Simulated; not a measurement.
One change: `C=CC(O)Cl` becomes `C=CC(C)Cl`.

PBE0-D4/def2-TZVP geometries, multiplicity 1. Each molecule was computed in one conformer, which needn't be the lowest.

```
                                                                                  property  `C=CC(O)Cl`
                                                     HOMO energy (ωB97M-V/def2-TZVPP) / eV       -10.40
                                                       LUMO energy (B3LYP/def2-TZVPP) / eV        -0.69
                                        size of the dipole moment (ωB97M-V/def2-TZVPP) / D         2.12
ideal-gas entropy at 298 K and 1 bar (rigid rotor, harmonic PBE0-D4/def2-TZVP) / J/(mol·K)          317
                                                       HOMO energy (B3LYP/def2-TZVPP) / eV        -7.88
                                                         HOMO energy (PBE/def2-TZVPP) / eV        -6.82
```

(1) Give the same properties after the change, and the shifts. (An estimate is asked.)

## Answers

(1) Computed: 
| property | `C=CC(C)Cl` | shift |
| --- | --- | --- |
| HOMO energy (ωB97M-V/def2-TZVPP) / eV | -10.05 | 0.35 |
| LUMO energy (B3LYP/def2-TZVPP) / eV | -0.58 | 0.11 |
| size of the dipole moment (ωB97M-V/def2-TZVPP) / D | 2.02 | -0.10 |
| ideal-gas entropy at 298 K and 1 bar (rigid rotor, harmonic PBE0-D4/def2-TZVP) / J/(mol·K) | 325 | 8 |
| HOMO energy (B3LYP/def2-TZVPP) / eV | -7.57 | 0.31 |
| HOMO energy (PBE/def2-TZVPP) / eV | -6.63 | 0.19 |

With PBE0 the HOMO rises by 0.32 eV and the LUMO rises by 0.09 eV, so the gap narrows by about 0.23 eV. PBE moves the HOMO by 0.19 eV and ωB97M-V by 0.35 eV. The zero-point energy changes by 60.8 kJ/mol with +6 modes. Dipoles are sizes alone; their direction can turn.

Positive LUMOs are unbound, so they and the gaps depend on the basis.

B3LYP here is the variant with VWN-RPA as its local correlation; programs differ in this.

Wall times of runs on species here (10 to 12 atoms): PBE0-D4/def2-TZVPP single point (2 runs), 1.8 to 3.2 s each; B97M-V/def2-TZVPP single point (2 runs), 4.8 to 10 s each; wB97M-V/def2-TZVPP single point (2 runs), 6 to 11 s each; PBE0-D4/def2-TZVP relaxation (2 runs), 20 to 30 s each; PBE0-D4/def2-TZVP vibrational analysis (2 runs), 91 s to 2.8 min each. They ran on 4 threads of Arm Neoverse V1 or Intel Xeon at 2.8 GHz. The hosts were shared, so the times are rough. The program was a development build.
